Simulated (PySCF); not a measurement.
Structure problem from calculated spectra and properties.

Formula: C4H9NO.

| Property | Result |
| --- | --- |
| Rotational structure | rotational constants A, B, C: 9.376, 2.071, 1.753 GHz [PBE0-D3(BJ)/def2-TZVP] |
| NMR, other nuclei | isotropic shieldings of nuclei other than C and H, by class: 148 (1 N), -59 (1 O) ppm [GIAO B97-2/pcSseg-2] |
| 13C NMR | chemical shifts (computed TMS as zero) by class: 176.0 (1 C), 31.2 (1 C), 26.0 (1 C), 10.6 (1 C) ppm [GIAO B97-2/pcSseg-2] |
| Dipole | 3.68 D [B97-2/pcSseg-2] |
| 1H NMR | chemical shifts (computed TMS as zero) by class: 4.51 (1 H), 2.96 (3 H), 2.06 (2 H), 1.06 (3 H) ppm [GIAO B97-2/pcSseg-2] |

Gas-phase values; electronic properties from PySCF, density fitting. Levels stand in brackets. One conformer (not necessarily the lowest) at the PBE0-D3(BJ)/def2-TZVP geometry, without solvent, vibrations or thermal averaging. Each NMR value is the plain mean over a class of atoms that symmetry, rotation or inversion makes alike.

Problem. What is the compound? Reason from the data.

Solution. Numbering: `[CH3:1][CH2:2][C:3](=[O:4])[NH:5][CH3:6]`. Its formula, C4H9NO, gives 1 degree of unsaturation: 0 rings and 1 π bond in the structure found. 4 carbons fall into 4 classes; from least to most shielded: amide carbonyl carbon [C3] (176.0 ppm), sp3 carbon next to a carbonyl [C2] (31.2 ppm), N-methyl carbon [C6] (26.0 ppm), methyl carbon [C1] (10.6 ppm). Hydrogen classes from least to most shielded: 1 H on an amide nitrogen, N5 (4.51 ppm), 3 H on an N-methyl carbon, C6 (2.96 ppm, a mean of values up to 2.2 ppm apart in this geometry), 2 H on an sp3 carbon next to a carbonyl, C2 (2.06 ppm), 3 H on a methyl carbon, C1 (1.06 ppm, a mean of values up to 0.7 ppm apart in this geometry). The other shieldings belong to: 148 ppm, amide nitrogen [N5]; -59 ppm, amide oxygen [O4]. By its constants the optimised geometry is an asymmetric top. Structure: `CCC(=O)NC` (N-methylpropionamide). Computed isomers that give other values at the same levels: `CC(C)C(N)=O` (13C chemical shifts (computed TMS as zero) by class: 181.9 (1 C), 40.5 (1 C), 22.5 (2 C) ppm); `CC(=O)N(C)C` (13C chemical shifts (computed TMS as zero) by class: 172.7 (1 C), 38.8 (1 C), 33.9 (1 C), 23.6 (1 C) ppm); `CCN(C)C=O` (13C chemical shifts (computed TMS as zero) by class: 165.1 (1 C), 47.8 (1 C), 28.1 (1 C), 15.8 (1 C) ppm). The assignments are read from this structure; whether some other isomer fits the data as well wasn't checked.

Conformer computed: `[CH3:1][CH2:2][C:3](=[O:4])[NH:5][CH3:6]`: C1–C2–C3–O4 -6°, C2–C3–N5–C6 179°.

Wall times with 15 atoms in the input: B97-2/pcSseg-2 NMR shielding (4 runs), 29 to 49 s each; PBE0-D3(BJ)/def2-TZVP geometry optimisation, 4.1 min. They ran on one thread of various AMD EPYC and Arm Neoverse processors. The times give a sense of scale, and aren't a controlled comparison. The hosts were shared, so the times are rough.
